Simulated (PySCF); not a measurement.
C₄H₄O₂.
Bonds: C1–C2 (triple), C2–C3, C3–O4 (double), C3–O5, O5–C6. Hydrogens: H7 on C1; H8, H9, H10 on C6.

Computed geometry: GFN2-xTB, gas phase.

(1) List the bond lengths, angles and torsions at this level.

Answers

(1) 
| bond | length (pm) | order |
| --- | --- | --- |
| C1≡C2 | 119.9 | triple |
| C2–C3 | 144.4 | single |
| C3=O4 | 120.3 | double |
| C3–O5 | 133.8 | single |
| O5–C6 | 141.9 | single |
| C1–H7 | 105.1 | single |
| C6–H8, C6–H9, C6–H10 | 109.0 | single |

Bonds in one row agree within 1 pm and their mean is given. Orders are formal, as drawn. A selection of angles:
| angle | degrees |
| --- | --- |
| C2–C1–H7 | 178.8 |
| C1–C2–C3 | 176.2 |
| C2–C3–O4 | 124.2 |
| C2–C3–O5 | 111.0 |
| O4–C3–O5 | 124.7 |
| C3–O5–C6 | 115.4 |
| O5–C6–H8 | 110.3 |
| O5–C6–H9 | 106.3 |
| H8–C6–H9 | 110.6 |
| H8–C6–H10 | 108.7 |

Dihedral angles: C2–C3–O5–C6 180° (antiperiplanar).

The 6 heavy atoms lie in one plane (0.001 Å rms). The 3 C–O bonds span 1.203 Å (C3=O4, drawn double) to 1.419 Å (O5–C6, drawn single), a spread of 0.216 Å. The C–C distances run from 1.199 Å (C1≡C2, drawn triple) to 1.444 Å (C2–C3, drawn single), a spread of 0.245 Å. Of the pairs four or more bonds apart, O4···H8 is among the closest relative to their van der Waals radii: 2.63 Å, 97 % of the sum of Bondi's values.

Point group: Cs (every atom within 0.08 Å of its image). Not checked by GFN2-xTB frequencies. One conformer, not necessarily the lowest.

Cost: the TDDFT PBE0/def2-SVPD run behind this (10 atoms in its input) took 18 s of wall time on one thread (processor not recorded).
